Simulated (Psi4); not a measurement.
# CH2NO (SMILES C=N[O]) at UCAM-B3LYP/aug-cc-pVDZ, part 2 of 2

Psi4 1.11. Earlier steps stand in the parts before.

## 3. The distorted shape at the same level

File ch2no.json:

```json
{
  "schema_name": "qcschema_input",
  "schema_version": 1,
  "molecule": {
    "schema_name": "qcschema_molecule",
    "schema_version": 2,
    "symbols": ["C", "N", "O", "H", "H"],
    "geometry": [-0.10181277, 1.12134081, 0.33472341, 1.81119478, 0.28451339, 1.43579123, 3.07328616, -1.6144535, 1.66843542, -1.83925154, -0.58143093, -1.56114055, -0.62681649, 3.06040768, 0.65004311],
    "molecular_charge": 0,
    "molecular_multiplicity": 2,
    "fix_symmetry": "c1",
    "fix_com": true,
    "fix_orientation": true
  },
  "driver": "energy",
  "model": {
    "method": "cam-b3lyp",
    "basis": "aug-cc-pVDZ"
  },
  "keywords": {
    "reference": "uks",
    "puream": true,
    "e_convergence": 1e-09,
    "d_convergence": 1e-08,
    "scf_type": "pk",
    "dft_radial_points": 99,
    "dft_spherical_points": 590,
    "maxiter": 200
  }
}
```

Launch:

```sh
$ psi4 --qcschema ch2no.json -n 1 --memory 1600MB
```

stdout:

```text
Psi4 1.11 release

   => Loading Basis Set <=

    Name: AUG-CC-PVDZ
    Role: ORBITAL
    Keyword: BASIS

         ---------------------------------------------------------
                                   SCF
                              UKS Reference
                        1 Threads,   1525 MiB Core
         ---------------------------------------------------------

  ==> Geometry <==

    Molecular point group: c1
    Full point group: C1

    Geometry (in Bohr), charge = 0, multiplicity = 2:

       Center              X                  Y                   Z               Mass
    ------------   -----------------  -----------------  -----------------  -----------------
         C           -0.101812770000     1.121340810000     0.334723410000    12.000000000000
         N            1.811194780000     0.284513390000     1.435791230000    14.003074004430
         O            3.073286160000    -1.614453500000     1.668435420000    15.994914619570
         H           -1.839251540000    -0.581430930000    -1.561140550000     1.007825032230
         H           -0.626816490000     3.060407680000     0.650043110000     1.007825032230

  Running in c1 symmetry.

  Rotational constants: A =      1.34385  B =      0.19970  C =      0.17386 [cm^-1]
  Rotational constants: A =  40287.46604  B =   5986.79462  C =   5212.24628 [MHz]
  Nuclear repulsion =   64.234786681811570

  Charge       = 0
  Multiplicity = 2
  Electrons    = 23
  Nalpha       = 12
  Nbeta        = 11

  ==> Algorithm <==

  SCF Algorithm Type is PK.
  DIIS enabled.
  MOM disabled.
  Fractional occupation disabled.
  Guess Type is SAD.
  Energy threshold   = 1.00e-09
  Density threshold  = 1.00e-08
  Integral threshold = 1.00e-12

  ==> Primary Basis <==

  Basis Set: AUG-CC-PVDZ
    Blend: AUG-CC-PVDZ
    Number of shells: 37
    Number of basis functions: 87
    Number of Cartesian functions: 93
    Spherical Harmonics?: true
    Max angular momentum: 2

  ==> DFT Potential <==

   => LibXC <=

    Version 7.1.2

   => Composite Functional: CAM-B3LYP <=

    CAM-B3LYP Hyb-GGA Exchange-Correlation Functional

    Deriv               =              1
    GGA                 =           TRUE
    Meta                =          FALSE

    Exchange Hybrid     =           TRUE
    MP2 Hybrid          =          FALSE

   => Exchange Functionals <=

    0.3500         Becke 88 [omega = 0.3300]
    0.4600   Short-range recipe for B88 functional - erf [omega = 0.3300]

   => Exact (HF) Exchange <=

    0.4600            HF,LR [omega = 0.3300]
    0.1900               HF

   => Correlation Functionals <=

    0.1900   Vosko, Wilk & Nusair (VWN5)
    0.8100   Lee, Yang & Parr

   => LibXC Density Thresholds  <==

    XC_HYB_GGA_XC_CAM_B3LYP:  1.00E-14

   => Molecular Quadrature <=

    Radial Scheme          =       TREUTLER
    Pruning Scheme         =           NONE
    Nuclear Scheme         =       TREUTLER

    Blocking Scheme        =         OCTREE
    BS radius alpha        =              1
    Pruning alpha          =              1
    Radial Points          =             99
    Spherical Points       =            590
    Total Points           =         283977
    Total Blocks           =           2105
    Max Points             =            256
    Max Functions          =             87
    Weights Tolerance      =       1.00E-15

  ==> Integral Setup <==

  Using in-core PK algorithm.
   Calculation information:
      Number of atoms:                   5
      Number of AO shells:              37
      Number of primitives:             89
      Number of atomic orbitals:        93
      Number of basis functions:        87

      Integral cutoff                 1.00e-12
      Number of threads:                 1

  Performing in-core PK
  Using 21986118 doubles for integral storage.
  We computed 247382 shell quartets total.
  Whereas there are 247456 unique shell quartets.

  Computing range-separated integrals for PK
  We computed 247382 wK shell quartets total.
  Whereas there are 247456 wK unique shell quartets.

  ==> DiskJK: Disk-Based J/K Matrices <==

    J tasked:                  Yes
    K tasked:                  Yes
    wK tasked:                 Yes
    Omega:               3.300E-01
    Memory [MiB]:              461
    Schwarz Cutoff:          1E-12

  Cached 100.0% of DFT collocation blocks in 0.667 [GiB].

  Minimum eigenvalue in the overlap matrix is 3.9138294895E-04.
  Reciprocal condition number of the overlap matrix is 5.2892194094E-05.
    Using symmetric orthogonalization.

  ==> Pre-Iterations <==

  SCF Guess: Superposition of Atomic Densities via on-the-fly atomic UHF (no occupation information).

   -------------------------
    Irrep   Nso     Nmo
   -------------------------
     A         87      87
   -------------------------
    Total      87      87
   -------------------------

  ==> Iterations <==

                        Total Energy        Delta E     RMS |[F,P]|

   @UKS iter SAD:  -168.45549557562455   -1.68455e+02   0.00000e+00
   @UKS iter   1:  -168.92962909685727   -4.74134e-01   5.33011e-03 DIIS/ADIIS
   @UKS iter   2:  -168.95310347233385   -2.34744e-02   5.28282e-03 DIIS/ADIIS
   @UKS iter   3:  -169.05283088214085   -9.97274e-02   1.22526e-03 DIIS/ADIIS
   @UKS iter   4:  -169.05708463950049   -4.25376e-03   5.78669e-04 DIIS/ADIIS
   @UKS iter   5:  -169.05868137298552   -1.59673e-03   1.24178e-04 DIIS/ADIIS
   @UKS iter   6:  -169.05897406652326   -2.92694e-04   6.56889e-05 DIIS
   @UKS iter   7:  -169.05907994613997   -1.05880e-04   6.05174e-05 DIIS
   @UKS iter   8:  -169.05912268579303   -4.27397e-05   2.15391e-05 DIIS
   @UKS iter   9:  -169.05914166410426   -1.89783e-05   1.24465e-05 DIIS
   @UKS iter  10:  -169.05914842032834   -6.75622e-06   6.79910e-06 DIIS
   @UKS iter  11:  -169.05915018894154   -1.76861e-06   2.42077e-06 DIIS
   @UKS iter  12:  -169.05915037478928   -1.85848e-07   5.39296e-07 DIIS
   @UKS iter  13:  -169.05915038208201   -7.29273e-09   2.62041e-07 DIIS
   @UKS iter  14:  -169.05915038376682   -1.68481e-09   1.59552e-07 DIIS
   @UKS iter  15:  -169.05915038449086   -7.24043e-10   8.57127e-08 DIIS
   @UKS iter  16:  -169.05915038474092   -2.50054e-10   3.29676e-08 DIIS
   @UKS iter  17:  -169.05915038476917   -2.82512e-11   1.08430e-08 DIIS
   @UKS iter  18:  -169.05915038477022   -1.05160e-12   6.00601e-09 DIIS
  Energy and wave function converged.

  ==> Post-Iterations <==

   Electrons on quadrature grid:
      Nalpha   =   12.0000000668 ; deviation = 6.679e-08
      Nbeta    =   11.0000000528 ; deviation = 5.279e-08
      Ntotal   =   23.0000001196 ; deviation = 1.196e-07

   @Spin Contamination Metric:   3.419684114E-02
   @S^2 Expected:                7.500000000E-01
   @S^2 Observed:                7.841968411E-01
   @S   Expected:                5.000000000E-01
   @S   Observed:                5.000000000E-01

    Orbital Energies [Eh]
    ---------------------

    Alpha Occupied:

       1A    -19.305928     2A    -14.556048     3A    -10.353161
       4A     -1.272577     5A     -0.982437     6A     -0.673132
       7A     -0.622330     8A     -0.575622     9A     -0.570026
      10A     -0.452339    11A     -0.347247    12A     -0.328913

    Alpha Virtual:

      13A     -0.002858    14A      0.014735    15A      0.021286
      16A      0.052438    17A      0.066747    18A      0.092493
      19A      0.107285    20A      0.119368    21A      0.137722
      22A      0.157402    23A      0.159458    24A      0.204044
      25A      0.206156    26A      0.223194    27A      0.232752
      28A      0.261751    29A      0.274634    30A      0.299698
      31A      0.360038    32A      0.363093    33A      0.390575
      34A      0.408477    35A      0.444488    36A      0.477703
      37A      0.479238    38A      0.499406    39A      0.515580
      40A      0.517289    41A      0.534684    42A      0.638581
      43A      0.658661    44A      0.673398    45A      0.728151
      46A      0.751516    47A      0.806185    48A      0.836212
      49A      0.898301    50A      0.976683    51A      0.994138
      52A      1.014834    53A      1.050595    54A      1.053660
      55A      1.092820    56A      1.186415    57A      1.214691
      58A      1.229210    59A      1.346919    60A      1.413951
      61A      1.431869    62A      1.449221    63A      1.576978
      64A      1.585857    65A      1.588279    66A      1.690388
      67A      1.728277    68A      1.745273    69A      1.803993
      70A      1.831465    71A      1.972756    72A      2.061704
      73A      2.092950    74A      2.212903    75A      2.273556
      76A      2.282298    77A      2.440500    78A      2.520176
      79A      2.641472    80A      2.842331    81A      3.037348
      82A      3.269470    83A      3.284108    84A      3.328376
      85A      3.550941    86A      3.608729    87A      3.832031

    Beta Occupied:

       1A    -19.290952     2A    -14.546056     3A    -10.355816
       4A     -1.247138     5A     -0.962776     6A     -0.657380
       7A     -0.589761     8A     -0.554844     9A     -0.541093
      10A     -0.407115    11A     -0.338596

    Beta Virtual:

      12A     -0.082312    13A      0.010833    14A      0.021031
      15A      0.024532    16A      0.054529    17A      0.079825
      18A      0.091757    19A      0.107753    20A      0.119891
      21A      0.138588    22A      0.158761    23A      0.160199
      24A      0.205577    25A      0.207314    26A      0.226091
      27A      0.235385    28A      0.267798    29A      0.277929
      30A      0.308187    31A      0.361921    32A      0.366507
      33A      0.393343    34A      0.413123    35A      0.450520
      36A      0.476672    37A      0.479483    38A      0.502275
      39A      0.516881    40A      0.527053    41A      0.535163
      42A      0.641383    43A      0.657638    44A      0.682765
      45A      0.741011    46A      0.752948    47A      0.812656
      48A      0.847116    49A      0.902487    50A      0.985495
      51A      1.006795    52A      1.029289    53A      1.055582
      54A      1.066543    55A      1.112071    56A      1.194073
      57A      1.222371    58A      1.238293    59A      1.357175
      60A      1.409744    61A      1.446436    62A      1.456464
      63A      1.591049    64A      1.592285    65A      1.603291
      66A      1.695895    67A      1.745473    68A      1.759948
      69A      1.817746    70A      1.842125    71A      1.973828
      72A      2.068488    73A      2.101960    74A      2.224660
      75A      2.294135    76A      2.303263    77A      2.448203
      78A      2.527339    79A      2.652932    80A      2.849043
      81A      3.053250    82A      3.308797    83A      3.317853
      84A      3.350509    85A      3.561877    86A      3.644289
      87A      3.851898

    Final Occupation by Irrep:
              A
    DOCC [    11 ]
    SOCC [     1 ]
    NA   [    12 ]
    NB   [    11 ]

  @UKS Final Energy:  -169.05915038477022

   => Energetics <=

    Nuclear Repulsion Energy =             64.2347866818115705
    One-Electron Energy =                -356.3170025727991970
    Two-Electron Energy =                 138.6950330880743252
    DFT Exchange-Correlation Energy =     -15.6719675818569044
    Empirical Dispersion Energy =           0.0000000000000000
    VV10 Nonlocal Energy =                  0.0000000000000000
    Total Energy =                       -169.0591503847702199

  UHF NO Occupations:
  HONO-2 :   10  A 1.9960596
  HONO-1 :   11  A 1.9882502
  HONO-0 :   12  A 1.0000000
  LUNO+0 :   13  A 0.0117498
  LUNO+1 :   14  A 0.0039404
  LUNO+2 :   15  A 0.0011013
  LUNO+3 :   16  A 0.0002074

Computation Completed

Properties will be evaluated at   0.000000,   0.000000,   0.000000 [a0]

Properties computed using the SCF density matrix

 Multipole Moments:

 ------------------------------------------------------------------------------------
     Multipole            Electronic (a.u.)      Nuclear  (a.u.)        Total (a.u.)
 ------------------------------------------------------------------------------------

 L = 1.  Multiply by 2.5417464519 to convert [e a0] to [Debye]
 Dipole X            :        -34.8165121           34.1877081           -0.6288040
 Dipole Y            :          2.2861558           -1.7170127            0.5691431
 Dipole Z            :        -24.7506284           24.4952650           -0.2553634
 Magnitude           :                                                    0.8857363

 ------------------------------------------------------------------------------------

	total time  =         23 seconds =       0.38 minutes

    Psi4 run time: 0:00:22.86
```

The result, in JSON:

```text
{
 "driver": "energy",
 "model": {
  "method": "cam-b3lyp",
  "basis": "aug-cc-pVDZ"
 },
 "success": true,
 "return_result": -169.05915038477022,
 "properties": {
  "calcinfo_nbasis": 87,
  "calcinfo_nmo": 87,
  "calcinfo_nalpha": 12,
  "calcinfo_nbeta": 11,
  "calcinfo_natom": 5,
  "nuclear_repulsion_energy": 64.23478668181157,
  "return_energy": -169.05915038477022,
  "scf_one_electron_energy": -356.3170025727992,
  "scf_two_electron_energy": 138.69503308807433,
  "scf_xc_energy": -15.671967581856904,
  "scf_dipole_moment": [-0.6288039657735212, 0.5691430907613277, -0.2553634283510817],
  "scf_total_energy": -169.05915038477022,
  "scf_iterations": 18
 }
}
```

Run time: 24 s. Hardware: 1 thread of Intel Xeon Platinum 8488C (Sapphire Rapids), shared host; peak memory 1.1 GiB.

## 4. Summary of results

The summary covers parts 1 to 2.

Level: UCAM-B3LYP/aug-cc-pVDZ.

| quantity | value |
| --- | --- |
| first shape: total energy | -169.13146 Eh |
| first shape: dipole moment | 2.44 D |
| first shape: HOMO energy (highest over α and β) | -8.87 eV |
| first shape: LUMO energy (lowest over α and β) | -1.50 eV |
| first shape: ⟨S²⟩ | 0.760 |
| distorted shape: total energy | -169.05915 Eh |
| distorted shape: dipole moment | 2.25 D |
| distorted shape: HOMO energy (highest over α and β) | -8.95 eV |
| distorted shape: LUMO energy (lowest over α and β) | -2.24 eV |
| distorted shape: ⟨S²⟩ | 0.784 |
| energy change with the C1–H4 bond stretched from 1.088 to 1.632 Å | 1.968 eV |

With the C1–H4 bond stretched from 1.088 to 1.632 Å the energy rises by 1.97 eV (45 kcal/mol). The first shape isn't relaxed at this level, so the change isn't measured from a minimum. Mulliken charges (first shape) run from -0.50 on O3 to +0.88 on C1; in a basis this large or diffuse they mean little.
